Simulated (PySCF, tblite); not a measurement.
# C₃H₇N: changes of charge, part 3 of 3

tblite 0.8.0 and PySCF 2.14.0. Atoms count from 0. Earlier steps stand in the parts before.

## 16. Changes of charge: wB97X-D3(BJ)/ma-def2-TZVP

This step combines the energies above: geometries from PBE0-D3(BJ)/def2-SVP, zero-point and thermal terms from PBE0-D3(BJ)/def2-SVP.

Job settings and geometry (Å):

```
{"job": {"kind": "rx", "dirs": [1], "geom": {"xc": "PBE0", "basis": "def2-SVP", "d3": "d3bj", "grid": 1}, "hess": 1, "level": {"xc": "wB97X", "basis": "ma-def2-TZVP", "d3": "d3bj", "solvents": ["acetonitrile"]}}, "charge": 0, "multiplicity": 1}
C      1.301231     0.137753     0.045389
C     -0.014873    -0.459588    -0.367639
C     -1.262482     0.330156    -0.282209
N     -1.025570    -0.782973     0.626298
H      1.159437     0.911735     0.817147
H      1.813376     0.606164    -0.809713
H      1.974239    -0.631509     0.456909
H      0.057458    -1.208403    -1.167375
H     -2.067026     0.183506    -1.011077
H     -1.182778     1.355748     0.098630
H     -0.739099    -0.436862     1.542071
```

Output (the driver's rows laid out field by field):

```text
ionisation and electron attachment, wB97X-D3(BJ)/ma-def2-TZVP // PBE0-D3(BJ)/def2-SVP

row 1
  change                  oxidation
  charge                  1
  multiplicity            2
  vertical_ev             9.5063
  vertical_s2             0.754
  formula                 C3H7N
  smiles                  C[C@@H]1C[NH+]1
  kept                    yes
  pieces                  1
  point_group             C1
  adiabatic_electronic_ev 8.9542
  adiabatic_ev            8.8899
  free_energy_ev          8.8625
  s2                      0.754
  bonds_moved             1 2 1.479 1.603; 2 3 1.456 1.392; 1 3 1.454 1.402; 0 1 1.503 1.484
  spin_on                 3 N 0.612; 2 C 0.175; 1 C 0.137
  charge_moved            3 N 0.351; 10 H 0.093; 8 H 0.087; 1 C 0.085
  vertical_back_ev        8.2183
  relaxation_parent_ev    0.7358
  relaxation_ion_ev       0.5522
  reorganisation_ev       1.288
  solution                solvent acetonitrile, absolute_potential_v 6.3695, solvation_parent_kj -19.39, solvation_ion_kj -259.92
```

Wall time 11 min (1 thread of Arm Neoverse V1, shared host); peak memory 0.69 GiB.

Energy taken up on oxidation, or given off on reduction (eV; adiabatic with zero-point energy):

```tsv
change	product	vertical	adiabatic	free energy	reorganisation	⟨S²⟩
oxidation (multiplicity 2)	C[C@@H]1C[NH+]1	9.51	8.89	8.86	1.29	0.75
```

A SMILES label fixes atoms and charge, not where charge and spin end up.

On oxidation to multiplicity 2 charge changes most on N3 (+0.35 e), H10 (+0.09 e), H8 (+0.09 e); the spin sits on N3 (0.61), C2 (0.17), C1 (0.14); the bond C1–C2 goes from 1.479 to 1.603 Å; the absolute potential is 6.37 V in acetonitrile.

## 17. Single point (C₃H₇N): TPSS-D3(BJ)/aug-pcseg-1

Geometry: PBE0-D3(BJ)/def2-SVP.

The job, as its differences from that of step 16:

```diff
@@ -1,2 +1,2 @@
-{"job": {"kind": "rx", "dirs": [1], "geom": {"xc": "PBE0", "basis": "def2-SVP", "d3": "d3bj", "grid": 1}, "hess": 1, "level": {"xc": "wB97X", "basis": "ma-def2-TZVP", "d3": "d3bj", "solvents": ["acetonitrile"]}}, "charge": 0, "multiplicity": 1}
+{"job": {"kind": "sp", "xc": "TPSS", "basis": "aug-pcseg-1", "d3": "d3bj", "grid": 3}, "charge": 0, "multiplicity": 1}
 C      1.301231     0.137753     0.045389
```

The log of the run:

```text
coarse grid: 37968 points
cycle   1  E = -173.2126777633  dE =  2.804e-01  |g| = 3.971e-01  |ddm| = 5.183e+00
cycle   2  E = -173.1684630422  dE =  4.421e-02  |g| = 5.777e-01  |ddm| = 1.528e+00
cycle   3  E = -173.2555376976  dE = -8.707e-02  |g| = 8.683e-02  |ddm| = 9.980e-01
cycle   4  E = -173.2568963695  dE = -1.359e-03  |g| = 3.665e-02  |ddm| = 1.771e-01
cycle   5  E = -173.2571946942  dE = -2.983e-04  |g| = 8.057e-03  |ddm| = 7.061e-02
cycle   6  E = -173.2572072187  dE = -1.252e-05  |g| = 3.174e-03  |ddm| = 2.062e-02
cycle   7  E = -173.2572095859  dE = -2.367e-06  |g| = 4.860e-04  |ddm| = 4.979e-03
final grid: 124912 points
cycle   8  E = -173.2572342159  dE = -5.774e-08  |g| = 7.352e-04  |ddm| = 1.377e-02
cycle   9  E = -173.2572339778  dE =  2.381e-07  |g| = 1.234e-03  |ddm| = 3.884e-03
cycle  10  E = -173.2572343502  dE = -3.724e-07  |g| = 1.191e-04  |ddm| = 2.206e-03
cycle  11  E = -173.2572343535  dE = -3.257e-09  |g| = 2.534e-05  |ddm| = 2.506e-04
converged SCF energy = -173.2572343535
```

It took 17 s on 1 thread of Arm Neoverse V1, shared host; peak memory 0.48 GiB.

## 18. Single point (C₃H₇N+ (doublet)): TPSS-D3(BJ)/aug-pcseg-1

Geometry: PBE0-D3(BJ)/def2-SVP, that of another charge or spin state.

The job, as its differences from that of step 17:

```diff
@@ -1,2 +1,2 @@
-{"job": {"kind": "sp", "xc": "TPSS", "basis": "aug-pcseg-1", "d3": "d3bj", "grid": 3}, "charge": 0, "multiplicity": 1}
+{"job": {"kind": "sp", "xc": "TPSS", "basis": "aug-pcseg-1", "d3": "d3bj", "grid": 3}, "charge": 1, "multiplicity": 2}
 C      1.301231     0.137753     0.045389
```

The log of the run:

```text
final grid: 124912 points
cycle   1  E = -172.4477161496  dE =  4.018e-01  |g| = 9.203e-01  |ddm| = 1.758e+00
cycle   2  E = -169.7322148212  dE =  2.716e+00  |g| = 1.990e+00  |ddm| = 7.892e+00
cycle   3  E = -172.9026221415  dE = -3.170e+00  |g| = 1.596e-01  |ddm| = 7.721e+00
cycle   4  E = -172.8874803460  dE =  1.514e-02  |g| = 2.565e-01  |ddm| = 7.757e-01
cycle   5  E = -172.9186805139  dE = -3.120e-02  |g| = 3.565e-02  |ddm| = 3.802e-01
cycle   6  E = -172.9191415187  dE = -4.610e-04  |g| = 2.581e-02  |ddm| = 1.073e-01
cycle   7  E = -172.9194020876  dE = -2.606e-04  |g| = 1.018e-02  |ddm| = 3.811e-02
cycle   8  E = -172.9194551848  dE = -5.310e-05  |g| = 3.120e-03  |ddm| = 2.210e-02
cycle   9  E = -172.9194599771  dE = -4.792e-06  |g| = 1.095e-03  |ddm| = 7.262e-03
cycle  10  E = -172.9194605751  dE = -5.980e-07  |g| = 3.263e-04  |ddm| = 2.288e-03
cycle  11  E = -172.9194606300  dE = -5.494e-08  |g| = 1.044e-04  |ddm| = 7.957e-04
cycle  12  E = -172.9194606367  dE = -6.656e-09  |g| = 4.273e-05  |ddm| = 3.366e-04
converged SCF energy = -172.9194606367
```

Wall time 39 s (1 thread of Arm Neoverse V1, shared host); peak memory 0.48 GiB.

## 19. Single point (C₃H₇N): TPSS-D3(BJ)/aug-pcseg-1

Geometry: PBE0-D3(BJ)/def2-SVP, that of another charge or spin state.

Job settings and geometry (Å):

```
{"job": {"kind": "sp", "xc": "TPSS", "basis": "aug-pcseg-1", "d3": "d3bj", "grid": 3}, "charge": 0, "multiplicity": 1}
C      1.385149     0.098897     0.043377
C      0.042311    -0.417241    -0.320871
C     -1.358214     0.361113    -0.266833
N     -0.951439    -0.603994     0.650080
H      1.351507     0.813347     0.877273
H      1.827355     0.590847    -0.837788
H      2.055163    -0.736601     0.307679
H     -0.024668    -1.099309    -1.181351
H     -1.971876     0.040208    -1.118854
H     -1.514612     1.382551     0.100252
H     -0.816254    -0.414005     1.650409
```

The log of the run:

```text
coarse grid: 37968 points
cycle   1  E = -173.1810472734  dE =  3.349e-01  |g| = 4.248e-01  |ddm| = 5.503e+00
cycle   2  E = -173.1197671941  dE =  6.128e-02  |g| = 6.534e-01  |ddm| = 1.675e+00
cycle   3  E = -173.2286645584  dE = -1.089e-01  |g| = 9.182e-02  |ddm| = 1.150e+00
cycle   4  E = -173.2303689330  dE = -1.704e-03  |g| = 3.027e-02  |ddm| = 1.910e-01
cycle   5  E = -173.2305705153  dE = -2.016e-04  |g| = 7.052e-03  |ddm| = 6.322e-02
cycle   6  E = -173.2305812020  dE = -1.069e-05  |g| = 1.805e-03  |ddm| = 2.037e-02
cycle   7  E = -173.2305819839  dE = -7.819e-07  |g| = 4.408e-04  |ddm| = 3.814e-03
final grid: 124912 points
cycle   8  E = -173.2306520360  dE = -6.811e-08  |g| = 5.770e-04  |ddm| = 1.834e-02
cycle   9  E = -173.2306519315  dE =  1.045e-07  |g| = 8.661e-04  |ddm| = 2.597e-03
cycle  10  E = -173.2306521173  dE = -1.858e-07  |g| = 9.268e-05  |ddm| = 1.464e-03
cycle  11  E = -173.2306521195  dE = -2.176e-09  |g| = 1.412e-05  |ddm| = 1.868e-04
converged SCF energy = -173.2306521195
```

It took 16 s on 1 thread of Arm Neoverse V1, shared host; peak memory 0.48 GiB.

## 20. Single point (C3H7N+ (doublet), C[C@@H]1C[NH+]1): TPSS-D3(BJ)/aug-pcseg-1

Geometry: PBE0-D3(BJ)/def2-SVP.

The job, as its differences from that of step 19:

```diff
@@ -1,2 +1,2 @@
-{"job": {"kind": "sp", "xc": "TPSS", "basis": "aug-pcseg-1", "d3": "d3bj", "grid": 3}, "charge": 0, "multiplicity": 1}
+{"job": {"kind": "sp", "xc": "TPSS", "basis": "aug-pcseg-1", "d3": "d3bj", "grid": 3}, "charge": 1, "multiplicity": 2}
 C      1.385149     0.098897     0.043377
```

The log of the run:

```text
final grid: 124912 points
cycle   1  E = -172.6816489379  dE =  1.951e-01  |g| = 7.050e-01  |ddm| = 1.674e+00
cycle   2  E = -171.8755624766  dE =  8.061e-01  |g| = 1.384e+00  |ddm| = 3.145e+00
cycle   3  E = -172.9278746421  dE = -1.052e+00  |g| = 1.313e-01  |ddm| = 2.527e+00
cycle   4  E = -172.9270819786  dE =  7.927e-04  |g| = 1.524e-01  |ddm| = 5.323e-01
cycle   5  E = -172.9381463707  dE = -1.106e-02  |g| = 1.475e-02  |ddm| = 2.281e-01
cycle   6  E = -172.9382430600  dE = -9.669e-05  |g| = 6.762e-03  |ddm| = 4.582e-02
cycle   7  E = -172.9382635431  dE = -2.048e-05  |g| = 2.055e-03  |ddm| = 1.359e-02
cycle   8  E = -172.9382658703  dE = -2.327e-06  |g| = 4.719e-04  |ddm| = 5.086e-03
cycle   9  E = -172.9382659920  dE = -1.217e-07  |g| = 2.109e-04  |ddm| = 1.314e-03
cycle  10  E = -172.9382660112  dE = -1.915e-08  |g| = 1.254e-04  |ddm| = 5.937e-04
cycle  11  E = -172.9382660197  dE = -8.573e-09  |g| = 4.330e-05  |ddm| = 2.683e-04
converged SCF energy = -172.9382660197
```

Run time: 37 s. Hardware: 1 thread of Arm Neoverse V1, shared host; peak memory 0.48 GiB.

## 21. Single point (C₃H₇N): TPSS-D3(BJ)/aug-pcseg-1 in acetonitrile

Geometry: PBE0-D3(BJ)/def2-SVP.

Job settings and geometry (Å):

```
{"job": {"kind": "sp", "xc": "TPSS", "basis": "aug-pcseg-1", "d3": "d3bj", "grid": 3, "solvent": "acetonitrile"}, "charge": 0, "multiplicity": 1}
C      1.301231     0.137753     0.045389
C     -0.014873    -0.459588    -0.367639
C     -1.262482     0.330156    -0.282209
N     -1.025570    -0.782973     0.626298
H      1.159437     0.911735     0.817147
H      1.813376     0.606164    -0.809713
H      1.974239    -0.631509     0.456909
H      0.057458    -1.208403    -1.167375
H     -2.067026     0.183506    -1.011077
H     -1.182778     1.355748     0.098630
H     -0.739099    -0.436862     1.542071
```

The log of the run:

```text
final grid: 124912 points
cycle   1  E = -173.2633484930  dE = -7.564e-04  |g| = 3.296e-02  |ddm| = 3.446e-01
cycle   2  E = -173.2628059525  dE =  5.425e-04  |g| = 6.031e-02  |ddm| = 1.405e-01
cycle   3  E = -173.2636049532  dE = -7.990e-04  |g| = 4.107e-03  |ddm| = 7.925e-02
cycle   4  E = -173.2636088951  dE = -3.942e-06  |g| = 9.673e-04  |ddm| = 1.263e-02
cycle   5  E = -173.2636090777  dE = -1.826e-07  |g| = 4.902e-04  |ddm| = 2.382e-03
cycle   6  E = -173.2636091381  dE = -6.040e-08  |g| = 4.967e-05  |ddm| = 1.143e-03
cycle   7  E = -173.2636091388  dE = -6.606e-10  |g| = 1.277e-05  |ddm| = 2.133e-04
converged SCF energy = -173.2636091388
```

It took 15 s on 1 thread of Arm Neoverse V1, shared host; peak memory 0.57 GiB.

## 22. Single point (C₃H₇N+ (doublet), C[C@@H]1C[NH+]1): TPSS-D3(BJ)/aug-pcseg-1 in acetonitrile

Geometry: PBE0-D3(BJ)/def2-SVP.

Job settings and geometry (Å):

```
{"job": {"kind": "sp", "xc": "TPSS", "basis": "aug-pcseg-1", "d3": "d3bj", "grid": 3, "solvent": "acetonitrile"}, "charge": 1, "multiplicity": 2}
C      1.385149     0.098897     0.043377
C      0.042311    -0.417241    -0.320871
C     -1.358214     0.361113    -0.266833
N     -0.951439    -0.603994     0.650080
H      1.351507     0.813347     0.877273
H      1.827355     0.590847    -0.837788
H      2.055163    -0.736601     0.307679
H     -0.024668    -1.099309    -1.181351
H     -1.971876     0.040208    -1.118854
H     -1.514612     1.382551     0.100252
H     -0.816254    -0.414005     1.650409
```

The log of the run:

```text
final grid: 124912 points
cycle   1  E = -173.0364026443  dE = -8.323e-04  |g| = 1.501e-02  |ddm| = 3.254e-01
cycle   2  E = -173.0363095091  dE =  9.314e-05  |g| = 2.123e-02  |ddm| = 9.138e-02
cycle   3  E = -173.0365217613  dE = -2.123e-04  |g| = 5.535e-03  |ddm| = 3.957e-02
cycle   4  E = -173.0365339341  dE = -1.217e-05  |g| = 1.699e-03  |ddm| = 1.066e-02
cycle   5  E = -173.0365353855  dE = -1.451e-06  |g| = 3.953e-04  |ddm| = 3.030e-03
cycle   6  E = -173.0365354498  dE = -6.438e-08  |g| = 1.690e-04  |ddm| = 8.492e-04
cycle   7  E = -173.0365354636  dE = -1.374e-08  |g| = 6.895e-05  |ddm| = 3.205e-04
cycle   8  E = -173.0365354660  dE = -2.464e-09  |g| = 2.122e-05  |ddm| = 1.793e-04
converged SCF energy = -173.0365354660
```

It took 27 s on 1 thread of Arm Neoverse V1, shared host; peak memory 0.57 GiB.

## 23. Changes of charge: TPSS-D3(BJ)/aug-pcseg-1

This step combines the energies above: geometries from PBE0-D3(BJ)/def2-SVP, zero-point and thermal terms from PBE0-D3(BJ)/def2-SVP.

Job settings and geometry (Å):

```
{"job": {"kind": "rx", "dirs": [1], "geom": {"xc": "PBE0", "basis": "def2-SVP", "d3": "d3bj", "grid": 1}, "hess": 1, "level": {"xc": "TPSS", "basis": "aug-pcseg-1", "d3": "d3bj", "grid": 3, "solvents": ["acetonitrile"]}}, "charge": 0, "multiplicity": 1}
C      1.301231     0.137753     0.045389
C     -0.014873    -0.459588    -0.367639
C     -1.262482     0.330156    -0.282209
N     -1.025570    -0.782973     0.626298
H      1.159437     0.911735     0.817147
H      1.813376     0.606164    -0.809713
H      1.974239    -0.631509     0.456909
H      0.057458    -1.208403    -1.167375
H     -2.067026     0.183506    -1.011077
H     -1.182778     1.355748     0.098630
H     -0.739099    -0.436862     1.542071
```

Output (the driver's rows laid out field by field):

```text
ionisation and electron attachment, TPSS-D3(BJ)/aug-pcseg-1 // PBE0-D3(BJ)/def2-SVP

row 1
  change                  oxidation
  charge                  1
  multiplicity            2
  vertical_ev             9.1913
  vertical_s2             0.753
  formula                 C3H7N
  smiles                  C[C@@H]1C[NH+]1
  kept                    yes
  pieces                  1
  point_group             C1
  adiabatic_electronic_ev 8.6796
  adiabatic_ev            8.6153
  free_energy_ev          8.5879
  s2                      0.753
  bonds_moved             1 2 1.479 1.603; 2 3 1.456 1.392; 1 3 1.454 1.402; 0 1 1.503 1.484
  spin_on                 3 N 0.588; 2 C 0.177; 1 C 0.131
  charge_moved            3 N 0.338; 10 H 0.091; 8 H 0.087; 9 H 0.083
  vertical_back_ev        7.9562
  relaxation_parent_ev    0.7233
  relaxation_ion_ev       0.5117
  reorganisation_ev       1.235
  solution                solvent acetonitrile, absolute_potential_v 6.0873, solvation_parent_kj -16.74, solvation_ion_kj -258.01
```

Wall time 2.5 min (1 thread of Arm Neoverse V1, shared host); peak memory 0.57 GiB.

Energy taken up on oxidation, or given off on reduction (eV; adiabatic with zero-point energy):

```tsv
change	product	vertical	adiabatic	free energy	reorganisation	⟨S²⟩
oxidation (multiplicity 2)	C[C@@H]1C[NH+]1	9.19	8.62	8.59	1.24	0.75
```

A SMILES label fixes atoms and charge, not where charge and spin end up.

On oxidation to multiplicity 2 charge changes most on N3 (+0.34 e), H10 (+0.09 e), H8 (+0.09 e); the spin sits on N3 (0.59), C2 (0.18), C1 (0.13); the bond C1–C2 goes from 1.479 to 1.603 Å; the absolute potential is 6.09 V in acetonitrile.

## 24. Results

What follows sums up all 3 parts.

```
                                     quantity                                value
    strongest single infrared mode (GFN2-xTB)                3034 cm⁻¹, 107 km/mol
                 zero-point energy (GFN2-xTB)                        60.6 kcal/mol
                                  point group                                   C1
         rotational constants (main isotopes)                17.01, 6.57, 5.85 GHz
ionisation energy (wB97X-D3(BJ)/ma-def2-TZVP)  vertical 9.51 eV, adiabatic 8.89 eV
  ionisation energy (TPSS-D3(BJ)/aug-pcseg-1)  vertical 9.19 eV, adiabatic 8.62 eV
```

**Reading.** No mode is imaginary among the 27: a minimum at this level. The strongest single mode, at 3034 cm⁻¹, moves mainly H9 and H7. GFN2-xTB is a fitted tight-binding method: band positions and strengths are rough. Its intensities can rank the bands wrongly. Over 3 steps the energy fell by 0.032 eV; of the close pairs, C2–H8 changed most, 1.081 to 1.095 Å (PBE0/def2-SVP). At wB97X-D3(BJ)/ma-def2-TZVP, relaxation with the zero-point term after oxidation moves the energy taken up from 9.51 eV (vertical) to 8.89 eV (adiabatic, with zero-point energy).
